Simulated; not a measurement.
## Molecular dynamics of BFH3N

Input:

```yaml
crystal:
  periodic: [false, false, false]
  atoms:
    - { symbol: B, position_ang: [0.1652, 0.3286, 0.3404] }
    - { symbol: H, position_ang: [1.3784, -0.3398, -0.278] }
    - { symbol: "N", position_ang: [-0.7601, -0.3066, -0.3632] }
    - { symbol: H, position_ang: [0.5159, -0.6572, -0.6295] }
    - { symbol: F, position_ang: [0.4673, 1.2089, 1.2748] }
    - { symbol: H, position_ang: [-1.7667, -0.2338, -0.3446] }
magnetization:
  spin_polarized: true
basis:
  gaussian: { orbitals: "6-31G*" }
hamiltonian:
  xc: revpbe
md:
  timestep: 0.5
  n_steps: 150
  ensemble: nve
  temperature: 300.0
  initial_velocities: maxwell_boltzmann
  seed: 279439
```

Launched with:

```bash
$ dft run input.yaml --threads 1 --pin off --max-ram 2048MiB --backend cpu --events-out ev --progress --plain --runs-dir out
```

It starts from a rough guess of a transition structure, not a stationary point.

Output, in part (one step line in 2, the closing report, with atoms numbered from 0):

```
md step     0: t =     0.00 fs  T =   300.0 K  F+E_penalty+E_count = -4929.32706605 eV  E_kin = 0.155112 eV  conserved = -4929.17195405 eV  (29 SCF iters)
md step     2: t =     1.00 fs  T =   320.1 K  F+E_penalty+E_count = -4929.33733233 eV  E_kin = 0.165514 eV  conserved = -4929.17181855 eV  (31 SCF iters)
md step     4: t =     2.00 fs  T =   360.6 K  F+E_penalty+E_count = -4929.35815170 eV  E_kin = 0.186454 eV  conserved = -4929.17169744 eV  (32 SCF iters)
md step     6: t =     3.00 fs  T =   437.3 K  F+E_penalty+E_count = -4929.39760072 eV  E_kin = 0.226104 eV  conserved = -4929.17149632 eV  (31 SCF iters)
md step     8: t =     4.00 fs  T =   579.2 K  F+E_penalty+E_count = -4929.47032713 eV  E_kin = 0.299488 eV  conserved = -4929.17083912 eV  (31 SCF iters)
md step    10: t =     5.00 fs  T =   868.1 K  F+E_penalty+E_count = -4929.61855239 eV  E_kin = 0.448855 eV  conserved = -4929.16969696 eV  (31 SCF iters)
md step    12: t =     6.00 fs  T =  1444.1 K  F+E_penalty+E_count = -4929.91523627 eV  E_kin = 0.746636 eV  conserved = -4929.16860067 eV  (30 SCF iters)
md step    14: t =     7.00 fs  T =  2441.6 K  F+E_penalty+E_count = -4930.43183236 eV  E_kin = 1.262402 eV  conserved = -4929.16943023 eV  (28 SCF iters)
md step    16: t =     8.00 fs  T =  3769.8 K  F+E_penalty+E_count = -4931.12570065 eV  E_kin = 1.949137 eV  conserved = -4929.17656347 eV  (28 SCF iters)
md step    18: t =     9.00 fs  T =  4754.5 K  F+E_penalty+E_count = -4931.64348417 eV  E_kin = 2.458241 eV  conserved = -4929.18524269 eV  (28 SCF iters)
md step    20: t =    10.00 fs  T =  4886.0 K  F+E_penalty+E_count = -4931.69863398 eV  E_kin = 2.526263 eV  conserved = -4929.17237146 eV  (27 SCF iters)
md step    22: t =    11.00 fs  T =  5084.0 K  F+E_penalty+E_count = -4931.80849298 eV  E_kin = 2.628630 eV  conserved = -4929.17986334 eV  (27 SCF iters)
md step    24: t =    12.00 fs  T =  4969.6 K  F+E_penalty+E_count = -4931.75213062 eV  E_kin = 2.569483 eV  conserved = -4929.18264712 eV  (29 SCF iters)
md step    26: t =    13.00 fs  T =  4170.9 K  F+E_penalty+E_count = -4931.33234181 eV  E_kin = 2.156511 eV  conserved = -4929.17583057 eV  (29 SCF iters)
md step    28: t =    14.00 fs  T =  3240.2 K  F+E_penalty+E_count = -4930.84786362 eV  E_kin = 1.675312 eV  conserved = -4929.17255176 eV  (29 SCF iters)
md step    30: t =    15.00 fs  T =  2537.8 K  F+E_penalty+E_count = -4930.48294725 eV  E_kin = 1.312140 eV  conserved = -4929.17080723 eV  (30 SCF iters)
md step    32: t =    16.00 fs  T =  2261.8 K  F+E_penalty+E_count = -4930.33925364 eV  E_kin = 1.169461 eV  conserved = -4929.16979287 eV  (30 SCF iters)
md step    34: t =    17.00 fs  T =  2533.5 K  F+E_penalty+E_count = -4930.47945338 eV  E_kin = 1.309927 eV  conserved = -4929.16952600 eV  (30 SCF iters)
md step    36: t =    18.00 fs  T =  3379.7 K  F+E_penalty+E_count = -4930.91843876 eV  E_kin = 1.747422 eV  conserved = -4929.17101703 eV  (30 SCF iters)
md step    38: t =    19.00 fs  T =  4586.4 K  F+E_penalty+E_count = -4931.55056090 eV  E_kin = 2.371371 eV  conserved = -4929.17919011 eV  (29 SCF iters)
md step    40: t =    20.00 fs  T =  5175.6 K  F+E_penalty+E_count = -4931.87724590 eV  E_kin = 2.675995 eV  conserved = -4929.20125134 eV  (29 SCF iters)
md step    42: t =    21.00 fs  T =  3626.0 K  F+E_penalty+E_count = -4931.05284987 eV  E_kin = 1.874810 eV  conserved = -4929.17803988 eV  (30 SCF iters)
md step    44: t =    22.00 fs  T =  3144.1 K  F+E_penalty+E_count = -4930.79195352 eV  E_kin = 1.625630 eV  conserved = -4929.16632396 eV  (30 SCF iters)
md step    46: t =    23.00 fs  T =  4474.0 K  F+E_penalty+E_count = -4931.51736780 eV  E_kin = 2.313244 eV  conserved = -4929.20412337 eV  (28 SCF iters)
md step    48: t =    24.00 fs  T =  3758.3 K  F+E_penalty+E_count = -4931.12313004 eV  E_kin = 1.943195 eV  conserved = -4929.17993541 eV  (30 SCF iters)
md step    50: t =    25.00 fs  T =  2439.2 K  F+E_penalty+E_count = -4930.43060170 eV  E_kin = 1.261188 eV  conserved = -4929.16941414 eV  (30 SCF iters)
md step    52: t =    26.00 fs  T =  1737.1 K  F+E_penalty+E_count = -4930.06685001 eV  E_kin = 0.898140 eV  conserved = -4929.16870997 eV  (31 SCF iters)
md step    54: t =    27.00 fs  T =  1813.8 K  F+E_penalty+E_count = -4930.10706449 eV  E_kin = 0.937783 eV  conserved = -4929.16928191 eV  (31 SCF iters)
md step    56: t =    28.00 fs  T =  2588.5 K  F+E_penalty+E_count = -4930.50871204 eV  E_kin = 1.338358 eV  conserved = -4929.17035379 eV  (31 SCF iters)
md step    58: t =    29.00 fs  T =  3885.4 K  F+E_penalty+E_count = -4931.18395061 eV  E_kin = 2.008887 eV  conserved = -4929.17506377 eV  (27 SCF iters)
md step    60: t =    30.00 fs  T =  5080.2 K  F+E_penalty+E_count = -4931.81796693 eV  E_kin = 2.626646 eV  conserved = -4929.19132059 eV  (30 SCF iters)
md step    62: t =    31.00 fs  T =  4611.3 K  F+E_penalty+E_count = -4931.58439756 eV  E_kin = 2.384225 eV  conserved = -4929.20017260 eV  (30 SCF iters)
md step    64: t =    32.00 fs  T =  3205.8 K  F+E_penalty+E_count = -4930.80448299 eV  E_kin = 1.657536 eV  conserved = -4929.14694725 eV  (28 SCF iters)
md step    66: t =    33.00 fs  T =  4568.7 K  F+E_penalty+E_count = -4931.56347169 eV  E_kin = 2.362176 eV  conserved = -4929.20129604 eV  (28 SCF iters)
md step    68: t =    34.00 fs  T =  4845.9 K  F+E_penalty+E_count = -4931.69467100 eV  E_kin = 2.505542 eV  conserved = -4929.18912924 eV  (29 SCF iters)
md step    70: t =    35.00 fs  T =  3663.6 K  F+E_penalty+E_count = -4931.06900113 eV  E_kin = 1.894246 eV  conserved = -4929.17475539 eV  (29 SCF iters)
md step    72: t =    36.00 fs  T =  2464.7 K  F+E_penalty+E_count = -4930.44515205 eV  E_kin = 1.274372 eV  conserved = -4929.17078010 eV  (29 SCF iters)
md step    74: t =    37.00 fs  T =  1823.6 K  F+E_penalty+E_count = -4930.11091062 eV  E_kin = 0.942877 eV  conserved = -4929.16803370 eV  (30 SCF iters)
md step    76: t =    38.00 fs  T =  2044.0 K  F+E_penalty+E_count = -4930.22570823 eV  E_kin = 1.056807 eV  conserved = -4929.16890154 eV  (30 SCF iters)
md step    78: t =    39.00 fs  T =  3010.5 K  F+E_penalty+E_count = -4930.73058069 eV  E_kin = 1.556557 eV  conserved = -4929.17402417 eV  (29 SCF iters)
md step    80: t =    40.00 fs  T =  4134.1 K  F+E_penalty+E_count = -4931.31811466 eV  E_kin = 2.137510 eV  conserved = -4929.18060510 eV  (29 SCF iters)
md step    82: t =    41.00 fs  T =  4598.8 K  F+E_penalty+E_count = -4931.56899986 eV  E_kin = 2.377748 eV  conserved = -4929.19125231 eV  (28 SCF iters)
md step    84: t =    42.00 fs  T =  3537.5 K  F+E_penalty+E_count = -4931.01177067 eV  E_kin = 1.829009 eV  conserved = -4929.18276143 eV  (28 SCF iters)
md step    86: t =    43.00 fs  T =  2287.6 K  F+E_penalty+E_count = -4930.34295922 eV  E_kin = 1.182775 eV  conserved = -4929.16018408 eV  (27 SCF iters)
md step    88: t =    44.00 fs  T =  2521.6 K  F+E_penalty+E_count = -4930.48848749 eV  E_kin = 1.303747 eV  conserved = -4929.18474055 eV  (30 SCF iters)
md step    90: t =    45.00 fs  T =  2369.3 K  F+E_penalty+E_count = -4930.40413658 eV  E_kin = 1.225035 eV  conserved = -4929.17910185 eV  (30 SCF iters)
md step    92: t =    46.00 fs  T =  1809.6 K  F+E_penalty+E_count = -4930.10750123 eV  E_kin = 0.935653 eV  conserved = -4929.17184776 eV  (30 SCF iters)
md step    94: t =    47.00 fs  T =  1575.9 K  F+E_penalty+E_count = -4929.98471281 eV  E_kin = 0.814787 eV  conserved = -4929.16992573 eV  (31 SCF iters)
md step    96: t =    48.00 fs  T =  1920.3 K  F+E_penalty+E_count = -4930.16385168 eV  E_kin = 0.992873 eV  conserved = -4929.17097838 eV  (31 SCF iters)
md step    98: t =    49.00 fs  T =  2754.4 K  F+E_penalty+E_count = -4930.59673000 eV  E_kin = 1.424156 eV  conserved = -4929.17257398 eV  (30 SCF iters)
md step   100: t =    50.00 fs  T =  3891.7 K  F+E_penalty+E_count = -4931.18757302 eV  E_kin = 2.012185 eV  conserved = -4929.17538803 eV  (30 SCF iters)
md step   102: t =    51.00 fs  T =  4959.6 K  F+E_penalty+E_count = -4931.74780084 eV  E_kin = 2.564289 eV  conserved = -4929.18351163 eV  (30 SCF iters)
md step   104: t =    52.00 fs  T =  5327.5 K  F+E_penalty+E_count = -4931.93152826 eV  E_kin = 2.754510 eV  conserved = -4929.17701801 eV  (28 SCF iters)
md step   106: t =    53.00 fs  T =  5617.9 K  F+E_penalty+E_count = -4932.07920536 eV  E_kin = 2.904659 eV  conserved = -4929.17454621 eV  (29 SCF iters)
md step   108: t =    54.00 fs  T =  5863.6 K  F+E_penalty+E_count = -4932.22115203 eV  E_kin = 3.031691 eV  conserved = -4929.18946129 eV  (27 SCF iters)
md step   110: t =    55.00 fs  T =  4860.1 K  F+E_penalty+E_count = -4931.69241016 eV  E_kin = 2.512842 eV  conserved = -4929.17956823 eV  (28 SCF iters)
md step   112: t =    56.00 fs  T =  3340.2 K  F+E_penalty+E_count = -4930.89719372 eV  E_kin = 1.727014 eV  conserved = -4929.17018017 eV  (29 SCF iters)
md step   114: t =    57.00 fs  T =  2341.3 K  F+E_penalty+E_count = -4930.37767171 eV  E_kin = 1.210548 eV  conserved = -4929.16712386 eV  (30 SCF iters)
md step   116: t =    58.00 fs  T =  2255.4 K  F+E_penalty+E_count = -4930.33427342 eV  E_kin = 1.166140 eV  conserved = -4929.16813349 eV  (30 SCF iters)
md step   118: t =    59.00 fs  T =  2973.6 K  F+E_penalty+E_count = -4930.70930010 eV  E_kin = 1.537464 eV  conserved = -4929.17183602 eV  (30 SCF iters)
md step   120: t =    60.00 fs  T =  4025.5 K  F+E_penalty+E_count = -4931.26169605 eV  E_kin = 2.081319 eV  conserved = -4929.18037683 eV  (30 SCF iters)
md step   122: t =    61.00 fs  T =  4421.4 K  F+E_penalty+E_count = -4931.48014168 eV  E_kin = 2.286022 eV  conserved = -4929.19411999 eV  (30 SCF iters)
md step   124: t =    62.00 fs  T =  3245.4 K  F+E_penalty+E_count = -4930.85183128 eV  E_kin = 1.677990 eV  conserved = -4929.17384091 eV  (30 SCF iters)
md step   126: t =    63.00 fs  T =  2869.9 K  F+E_penalty+E_count = -4930.64824731 eV  E_kin = 1.483834 eV  conserved = -4929.16441327 eV  (28 SCF iters)
md step   128: t =    64.00 fs  T =  3933.5 K  F+E_penalty+E_count = -4931.22848078 eV  E_kin = 2.033782 eV  conserved = -4929.19469849 eV  (28 SCF iters)
md step   130: t =    65.00 fs  T =  3605.1 K  F+E_penalty+E_count = -4931.04655907 eV  E_kin = 1.864002 eV  conserved = -4929.18255681 eV  (28 SCF iters)
md step   132: t =    66.00 fs  T =  2436.9 K  F+E_penalty+E_count = -4930.43230927 eV  E_kin = 1.259988 eV  conserved = -4929.17232098 eV  (29 SCF iters)
md step   134: t =    67.00 fs  T =  1567.0 K  F+E_penalty+E_count = -4929.97764314 eV  E_kin = 0.810181 eV  conserved = -4929.16746243 eV  (29 SCF iters)
md step   136: t =    68.00 fs  T =  1557.5 K  F+E_penalty+E_count = -4929.97376922 eV  E_kin = 0.805269 eV  conserved = -4929.16849998 eV  (29 SCF iters)
md step   138: t =    69.00 fs  T =  2324.4 K  F+E_penalty+E_count = -4930.37394794 eV  E_kin = 1.201829 eV  conserved = -4929.17211897 eV  (30 SCF iters)
md step   140: t =    70.00 fs  T =  3465.8 K  F+E_penalty+E_count = -4930.96783738 eV  E_kin = 1.791953 eV  conserved = -4929.17588433 eV  (30 SCF iters)
md step   142: t =    71.00 fs  T =  4477.7 K  F+E_penalty+E_count = -4931.50057067 eV  E_kin = 2.315142 eV  conserved = -4929.18542903 eV  (30 SCF iters)
md step   144: t =    72.00 fs  T =  4427.6 K  F+E_penalty+E_count = -4931.47967923 eV  E_kin = 2.289265 eV  conserved = -4929.19041413 eV  (30 SCF iters)
md step   146: t =    73.00 fs  T =  3577.7 K  F+E_penalty+E_count = -4931.00886808 eV  E_kin = 1.849805 eV  conserved = -4929.15906295 eV  (30 SCF iters)
md step   148: t =    74.00 fs  T =  4319.0 K  F+E_penalty+E_count = -4931.41823956 eV  E_kin = 2.233075 eV  conserved = -4929.18516459 eV  (29 SCF iters)
md step   150: t =    75.00 fs  T =  4832.3 K  F+E_penalty+E_count = -4931.68598037 eV  E_kin = 2.498517 eV  conserved = -4929.18746334 eV  (27 SCF iters)
Total energy: -4931.68600409 eV, -181.2361178334 hartree
Atom 0 at     0.385425     0.308644     0.332168 Å, force    -4.132928     0.480475     0.189589 eV/Å
Atom 1 at     1.439204    -0.009213     0.095516 Å, force     1.883817    -1.271492    -1.077115 eV/Å
Atom 2 at    -0.822743    -0.323771    -0.454753 Å, force     1.624979     0.513051     1.907621 eV/Å
Atom 3 at    -0.382929    -1.247498    -0.632858 Å, force    -0.860953     0.263736    -0.506754 eV/Å
Atom 4 at     0.440111     1.255208     1.328050 Å, force    -1.130928    -0.426383    -0.831414 eV/Å
Atom 5 at    -1.907477    -0.394255    -0.357895 Å, force     2.616014     0.440614     0.318073 eV/Å
Dipole moment:    -0.232142    -0.343129    -0.097307 e Å
```

All steps were run. The conserved energy wandered by up to 5.4 meV per atom (net -2.6 meV per atom), which is poor conservation. The system heated up, since it started high on the potential surface and ran downhill. A run of 0.075 ps of so small a system gives no equilibrium averages. The orbitals stay closed-shell, which can raise the energy where a bond breaks towards radicals; this wasn't checked here.

The step under study would form H2–H4 and break B1–H2, N3–H4. These pairs go: H2–H4 0.98 → 2.32 Å, B1–H2 1.52 → 1.13 Å, N3–H4 1.35 → 1.04 Å. In the last frame they stand as before the step (other bonds may differ from the relaxed reactants and products). These pairs come and go: their bonding changes 10 times, last at 70 of 75 fs, so the outcome isn't settled. Also parted: B1–H4 1.43 → 1.99 Å. It ends as one piece, BFH3N. Pairs count as bonded within 1.25 times the sum of covalent radii (0.12 Å more for H–H).

Last frame:

```xyz
6
Properties=species:S:1:pos:R:3
B 0.385 0.309 0.332
H 1.439 -0.009 0.096
N -0.823 -0.324 -0.455
H -0.383 -1.248 -0.633
F 0.440 1.255 1.328
H -1.907 -0.394 -0.358
```

Run time: 6.7 min on 1 CPU thread of a shared host.
